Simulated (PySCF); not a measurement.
# Cl2 (SMILES ClCl): HF/4-31G (density fitting)

Aim: the electrostatic solvation energy at fixed shape (SS(V)PE, toluene) of Cl2 at HF/4-31G (density fitting), from 2 runs. The job is set up through a Python script.

Program for the calculation: PySCF 2.14.0.

8 further runs of the same task are left out: 2 that didn't finish, 6 set aside as unsound or not needed.

**1. The system as given**

Cl2: 2 atoms, total charge 0, spin state singlet. As SMILES, `ClCl`. The coordinates come from a GFN2-xTB relaxation.

Bond lengths: Cl1–Cl2 2.016 Å.

**2. Energy and gradient at HF/4-31G (density fitting)**

File mol.sdf:

```

     RDKit          3D

  2  1  0  0  0  0  0  0  0  0999 V2000
    0.8599   -0.2863    0.4409 Cl  0  0  0  0  0  0  0  0  0  0  0  0
   -0.8599    0.2863   -0.4409 Cl  0  0  0  0  0  0  0  0  0  0  0  0
  2  1  1  0
M  END
$$$$
```

File calc.py:

```python
from pyscf import gto, scf
from rdkit import Chem

rd = Chem.MolFromMolFile('mol.sdf', removeHs=False, sanitize=False)
xyz = rd.GetConformer().GetPositions()
geom = [(a.GetSymbol(), tuple(x)) for a, x in zip(rd.GetAtoms(), xyz)]
for s, x in geom:
    print('%-2s %12.6f %12.6f %12.6f' % (s, *x))

mol = gto.Mole()
mol.atom = geom
mol.spin = 0
mol.basis = '4-31g'
mol.verbose = 4
mol.max_memory = 1860
mol.build()

hf = scf.RHF(mol)
hf = hf.density_fit()
hf.kernel()

energy = hf.e_tot
print('Final energy', energy)
grad = hf.nuc_grad_method().kernel()
hf.analyze()
```

Run with:

```
$ OMP_NUM_THREADS=1 python calc.py
```

The log of the run:

```text
Cl     0.859900    -0.286300     0.440900
Cl    -0.859900     0.286300    -0.440900

PySCF version 2.14.0

[INPUT] num. atoms = 2
[INPUT] num. electrons = 34
[INPUT] charge = 0
[INPUT] spin (= nelec alpha-beta = 2S) = 0
[INPUT] symmetry False subgroup None
[INPUT] Mole.unit = angstrom
[INPUT] Symbol           X                Y                Z      unit          X                Y                Z       unit  Magmom
[INPUT]  1 Cl     0.859900000000  -0.286300000000   0.440900000000 AA    1.624975494513  -0.541028589463   0.833180248321 Bohr   0.0
[INPUT]  2 Cl    -0.859900000000   0.286300000000  -0.440900000000 AA   -1.624975494513   0.541028589463  -0.833180248321 Bohr   0.0

nuclear repulsion = 75.8695192322225
number of shells = 14
number of NR pGTOs = 72
number of NR cGTOs = 26
basis = 4-31g
ecp = {}

******** <class 'pyscf.df.df_jk.DFRHF'> ********
method = DFRHF
initial guess = minao
damping factor = 0
level_shift factor = 0
DIIS = <class 'pyscf.scf.diis.CDIIS'>
diis_start_cycle = 1
diis_space = 8
diis_damp = 0
SCF conv_tol = 1e-09
SCF conv_tol_grad = None
SCF max_cycles = 50
direct_scf = False
Set gradient conv threshold to 3.16228e-05
Initial guess from minao.
******** <class 'pyscf.df.df.DF'> ********
auxbasis = None
ETB for Cl: l = 0, exps = 0.391318822 * 2^n , n = 0..14
ETB for Cl: l = 1, exps = 0.391318822 * 2^n , n = 0..11
ETB for Cl: l = 2, exps = 0.391318822 * 2^n , n = 0..9

WARN: Even tempered Gaussians are generated as DF auxbasis for  Cl

init E= -917.912627356517
  HOMO = -0.357100814737412  LUMO = -0.115435619245783  gap/eV = 6.57604
cycle= 1 E= -917.913859848311  delta_E= -0.00123  |g|= 0.159  |ddm|=  1.5
  HOMO = -0.470261105925052  LUMO = 0.00575498956908405  gap/eV = 12.95306
cycle= 2 E= -917.923670647097  delta_E= -0.00981  |g|= 0.0351  |ddm|= 0.241
  HOMO = -0.453378491294446  LUMO = 0.0256152238397871  gap/eV = 13.03408
cycle= 3 E= -917.924051657615  delta_E= -0.000381  |g|= 0.00701  |ddm|= 0.0535
  HOMO = -0.45529001059828  LUMO = 0.0232917557293222  gap/eV = 13.02287
cycle= 4 E= -917.92407105546  delta_E= -1.94e-05  |g|= 0.0008  |ddm|= 0.00985
  HOMO = -0.455270448210295  LUMO = 0.0232251546594344  gap/eV = 13.02053
cycle= 5 E= -917.924071310414  delta_E= -2.55e-07  |g|= 5.27e-05  |ddm|= 0.00132
  HOMO = -0.455264968606467  LUMO = 0.0232327416270852  gap/eV = 13.02059
cycle= 6 E= -917.92407131143  delta_E= -1.02e-09  |g|= 4.08e-06  |ddm|= 0.000103
  HOMO = -0.455265989421491  LUMO = 0.0232308889044979  gap/eV = 13.02056
cycle= 7 E= -917.924071311432  delta_E= -2.5e-12  |g|= 3.43e-07  |ddm|= 6.59e-06
  HOMO = -0.455265991064948  LUMO = 0.0232308972951376  gap/eV = 13.02056
Extra cycle  E= -917.924071311433  delta_E= -3.41e-13  |g|= 7.39e-08  |ddm|= 5.87e-07
converged SCF energy = -917.924071311433
Final energy -917.9240713114328

******** <class 'pyscf.df.grad.rhf.Gradients'> for <class 'pyscf.df.df_jk.DFRHF'> ********
unit = Eh/Bohr
--------------- DFRHF gradients ---------------
         x                y                z
0 Cl    -0.0727744742     0.0242299476    -0.0373139501
1 Cl     0.0727744742    -0.0242299476     0.0373139501
----------------------------------------------
**** SCF Summaries ****
Total Energy =                        -917.924071311432840
Nuclear Repulsion Energy =              75.869519232222515
One-electron Energy =                -1419.691171213601592
Two-electron Energy =                  425.897580669946251
Two-electron Coulomb Energy =          480.991594224848825
DFT Exchange-Correlation Energy =      -55.094013554902574
HOMO-LUMO gap [eV] =                    13.020563538535130
**** MO energy ****
MO #1   energy= -104.715372619178  occ= 2
MO #2   energy= -104.715349065414  occ= 2
MO #3   energy= -10.6019392874584  occ= 2
MO #4   energy= -10.6018576725852  occ= 2
MO #5   energy= -8.076646108051    occ= 2
MO #6   energy= -8.07656309836064  occ= 2
MO #7   energy= -8.07018966734344  occ= 2
MO #8   energy= -8.0701896673434   occ= 2
MO #9   energy= -8.07014100062021  occ= 2
MO #10  energy= -8.07014100062018  occ= 2
MO #11  energy= -1.22866681167574  occ= 2
MO #12  energy= -1.02251895945083  occ= 2
MO #13  energy= -0.573095750865256 occ= 2
MO #14  energy= -0.572401010316728 occ= 2
MO #15  energy= -0.572401010316724 occ= 2
MO #16  energy= -0.455265991064949 occ= 2
MO #17  energy= -0.455265991064948 occ= 2
MO #18  energy= 0.0232308972951376 occ= 0
MO #19  energy= 0.846544018072002  occ= 0
MO #20  energy= 0.899414124670688  occ= 0
MO #21  energy= 0.913592265088364  occ= 0
MO #22  energy= 0.913592265088373  occ= 0
MO #23  energy= 0.999237302712129  occ= 0
MO #24  energy= 0.999237302712139  occ= 0
MO #25  energy= 1.088911438101     occ= 0
MO #26  energy= 1.10212689660536   occ= 0
 ** Mulliken pop on meta-lowdin orthogonal AOs  **
 ** Mulliken pop  **
pop of  0 Cl 1s           2.00000
pop of  0 Cl 2s           1.99994
pop of  0 Cl 3s           1.94708
pop of  0 Cl 4s           0.00068
pop of  0 Cl 2px          1.99997
pop of  0 Cl 2py          1.99999
pop of  0 Cl 2pz          1.99999
pop of  0 Cl 3px          1.30891
pop of  0 Cl 3py          1.92301
pop of  0 Cl 3pz          1.81800
pop of  0 Cl 4px          0.00126
pop of  0 Cl 4py          0.00052
pop of  0 Cl 4pz          0.00065
pop of  1 Cl 1s           2.00000
pop of  1 Cl 2s           1.99994
pop of  1 Cl 3s           1.94708
pop of  1 Cl 4s           0.00068
pop of  1 Cl 2px          1.99997
pop of  1 Cl 2py          1.99999
pop of  1 Cl 2pz          1.99999
pop of  1 Cl 3px          1.30891
pop of  1 Cl 3py          1.92301
pop of  1 Cl 3pz          1.81800
pop of  1 Cl 4px          0.00126
pop of  1 Cl 4py          0.00052
pop of  1 Cl 4pz          0.00065
 ** Mulliken atomic charges  **
charge of    0Cl =     -0.00000
charge of    1Cl =      0.00000
Dipole moment(X, Y, Z, Debye): -0.00000,  0.00000, -0.00000
```

It took 0.62 s on 1 thread of Intel Xeon 6975P-C (Granite Rapids), shared host; peak memory 0.15 GiB.

**3. Energy and gradient at HF/4-31G (density fitting, SS(V)PE toluene)**

mol.sdf is that of step 2.

File run.py:

```python
import pyscf.grad
from pyscf import gto, scf, solvent
from rdkit import Chem

rd = Chem.MolFromMolFile('mol.sdf', removeHs=False, sanitize=False)
xyz = rd.GetConformer().GetPositions()
geom = [(a.GetSymbol(), tuple(x)) for a, x in zip(rd.GetAtoms(), xyz)]
for s, x in geom:
    print('%-2s %12.6f %12.6f %12.6f' % (s, *x))

molecule = gto.Mole()
molecule.atom = geom
molecule.verbose = 4
molecule.charge = 0
molecule.basis = '4-31g'
molecule.max_memory = 1860
molecule.build()

mf = scf.RHF(molecule)
mf = mf.density_fit()
mf = mf.PCM()
mf.with_solvent.method = 'SS(V)PE'
mf.with_solvent.eps = 2.3741  # toluene
mf.kernel()

e_tot = mf.e_tot
print('Final energy', e_tot)
grad = mf.Gradients().kernel()
dip = mf.dip_moment()
pop, q = mf.mulliken_pop()
```

Run with:

```
$ OMP_NUM_THREADS=1 python run.py
```

The log of the run:

```text
Cl     0.859900    -0.286300     0.440900
Cl    -0.859900     0.286300    -0.440900

PySCF version 2.14.0

[INPUT] num. atoms = 2
[INPUT] num. electrons = 34
[INPUT] charge = 0
[INPUT] spin (= nelec alpha-beta = 2S) = 0
[INPUT] symmetry False subgroup None
[INPUT] Mole.unit = angstrom
[INPUT] Symbol           X                Y                Z      unit          X                Y                Z       unit  Magmom
[INPUT]  1 Cl     0.859900000000  -0.286300000000   0.440900000000 AA    1.624975494513  -0.541028589463   0.833180248321 Bohr   0.0
[INPUT]  2 Cl    -0.859900000000   0.286300000000  -0.440900000000 AA   -1.624975494513   0.541028589463  -0.833180248321 Bohr   0.0

nuclear repulsion = 75.8695192322225
number of shells = 14
number of NR pGTOs = 72
number of NR cGTOs = 26
basis = 4-31g
ecp = {}

******** <class 'pyscf.solvent._attach_solvent.PCMDFRHF'> ********
method = PCMDFRHF
initial guess = minao
damping factor = 0
level_shift factor = 0
DIIS = <class 'pyscf.scf.diis.CDIIS'>
diis_start_cycle = 1
diis_space = 8
diis_damp = 0
SCF conv_tol = 1e-09
SCF conv_tol_grad = None
SCF max_cycles = 50
direct_scf = False
******** <class 'pyscf.solvent.pcm.PCM'> (In testing) ********

WARN: PCM is an experimental feature. It is still in testing.
Features and APIs may be changed in the future.

lebedev_order = 29 (302 grids per sphere)
eps = 2.3741
frozen = False
Set gradient conv threshold to 3.16228e-05
[... 1 set-up line as earlier in the session ...]
******** <class 'pyscf.df.df.DF'> ********
auxbasis = None
ETB for Cl: l = 0, exps = 0.391318822 * 2^n , n = 0..14
ETB for Cl: l = 1, exps = 0.391318822 * 2^n , n = 0..11
ETB for Cl: l = 2, exps = 0.391318822 * 2^n , n = 0..9

WARN: Even tempered Gaussians are generated as DF auxbasis for  Cl

PCM E_diel = -0.000141001877396292
Solvent Energy = -0.000141001877396292
init E= -917.912768358394
  HOMO = -0.351329779972415  LUMO = -0.109636056020348  gap/eV = 6.57682
PCM E_diel = -0.000443013732776017
Solvent Energy = -0.000443013732776017
cycle= 1 E= -917.914306328126  delta_E= -0.00154  |g|= 0.158  |ddm|=  1.5
  HOMO = -0.468638455982775  LUMO = 0.00770248112620342  gap/eV = 12.96190
PCM E_diel = -0.000374963476585943
Solvent Energy = -0.000374963476585943
cycle= 2 E= -917.924037456045  delta_E= -0.00973  |g|= 0.0352  |ddm|= 0.239
  HOMO = -0.452344078779639  LUMO = 0.0272161455955096  gap/eV = 13.04950
PCM E_diel = -0.000378253607144451
Solvent Energy = -0.000378253607144451
cycle= 3 E= -917.924428541938  delta_E= -0.000391  |g|= 0.00705  |ddm|= 0.0545
  HOMO = -0.454313599048009  LUMO = 0.0248641831085101  gap/eV = 13.03909
PCM E_diel = -0.00037784362367649
Solvent Energy = -0.00037784362367649
cycle= 4 E= -917.924448543536  delta_E= -2e-05  |g|= 0.000784  |ddm|= 0.0101
  HOMO = -0.454292508571067  LUMO = 0.0247922150937003  gap/eV = 13.03656
PCM E_diel = -0.000377862319962074
Solvent Energy = -0.000377862319962074
cycle= 5 E= -917.924448790898  delta_E= -2.47e-07  |g|= 5.3e-05  |ddm|= 0.00127
  HOMO = -0.454285619909754  LUMO = 0.0247998676260859  gap/eV = 13.03658
PCM E_diel = -0.000377864947056442
Solvent Energy = -0.000377864947056442
cycle= 6 E= -917.92444879191  delta_E= -1.01e-09  |g|= 4.12e-06  |ddm|= 0.000102
  HOMO = -0.454286570704363  LUMO = 0.0247979925467865  gap/eV = 13.03655
PCM E_diel = -0.000377865477044287
Solvent Energy = -0.000377865477044287
cycle= 7 E= -917.924448791915  delta_E= -5.12e-12  |g|= 3.41e-07  |ddm|= 6.41e-06
  HOMO = -0.454286576593488  LUMO = 0.0247979944096073  gap/eV = 13.03656
PCM E_diel = -0.000377865577753397
Solvent Energy = -0.000377865577753397
Extra cycle  E= -917.924448791915  delta_E= 2.27e-13  |g|= 7.38e-08  |ddm|= 5.68e-07
converged SCF energy = -917.924448791915
Final energy -917.9244487919152

******** <class 'pyscf.solvent.grad.pcm.PCMGradients'> for <class 'pyscf.solvent._attach_solvent.PCMDFRHF'> ********
unit = Eh/Bohr
--------------- PCMDFRHF (+PCM) gradients ---------------
         x                y                z
0 Cl    -0.0727917497     0.0242268917    -0.0373232280
1 Cl     0.0727917497    -0.0242268917     0.0373232280
----------------------------------------------
Dipole moment(X, Y, Z, Debye):  0.00000, -0.00000,  0.00000
 ** Mulliken pop  **
pop of  0 Cl 1s           1.99861
pop of  0 Cl 2s           2.00404
pop of  0 Cl 3s           0.85631
pop of  0 Cl 4s           1.13031
pop of  0 Cl 2px          1.97086
pop of  0 Cl 2py          1.97884
pop of  0 Cl 2pz          1.97748
pop of  0 Cl 3px          0.64388
pop of  0 Cl 3py          0.93568
pop of  0 Cl 3pz          0.88578
pop of  0 Cl 4px          0.66514
pop of  0 Cl 4py          1.00566
pop of  0 Cl 4pz          0.94743
pop of  1 Cl 1s           1.99861
pop of  1 Cl 2s           2.00404
pop of  1 Cl 3s           0.85631
pop of  1 Cl 4s           1.13031
pop of  1 Cl 2px          1.97086
pop of  1 Cl 2py          1.97884
pop of  1 Cl 2pz          1.97748
pop of  1 Cl 3px          0.64388
pop of  1 Cl 3py          0.93568
pop of  1 Cl 3pz          0.88578
pop of  1 Cl 4px          0.66514
pop of  1 Cl 4py          1.00566
pop of  1 Cl 4pz          0.94743
 ** Mulliken atomic charges  **
charge of    0Cl =      0.00000
charge of    1Cl =     -0.00000
```

Run time: 1.2 s. Hardware: 1 thread of Intel Xeon 6975P-C (Granite Rapids), shared host; peak memory 0.21 GiB.

**4. What came out**

At HF/4-31G (density fitting):

```
                                        quantity          value
                         gas phase: total energy  -917.92407 Eh
                        gas phase: dipole moment         0.00 D
                          gas phase: HOMO energy      -12.39 eV
                          gas phase: LUMO energy        0.63 eV
                        gas phase: HOMO–LUMO gap       13.02 eV
             gas phase: largest force on an atom     4.386 eV/Å
                  SS(V)PE, toluene: total energy  -917.92445 Eh
                 SS(V)PE, toluene: dipole moment         0.00 D
                   SS(V)PE, toluene: HOMO energy      -12.36 eV
                   SS(V)PE, toluene: LUMO energy        0.67 eV
                 SS(V)PE, toluene: HOMO–LUMO gap       13.04 eV
    SS(V)PE, toluene: solvent term in the energy    -1.0 kJ/mol
      SS(V)PE, toluene: largest force on an atom     4.387 eV/Å
energy change from gas to solvent at fixed shape      -0.010 eV
```

In words: The solvent model (SS(V)PE, toluene) lowers the energy by 0.01 eV (−0.2 kcal/mol) at the same shape. It holds the electrostatic part alone, without cavity or dispersion terms. The largest force (SS(V)PE, toluene) is 4.39 eV/Å: the shape isn't a stationary point for this species at this level. The largest force (gas phase) is 4.39 eV/Å: the shape isn't a stationary point for this species at this level.
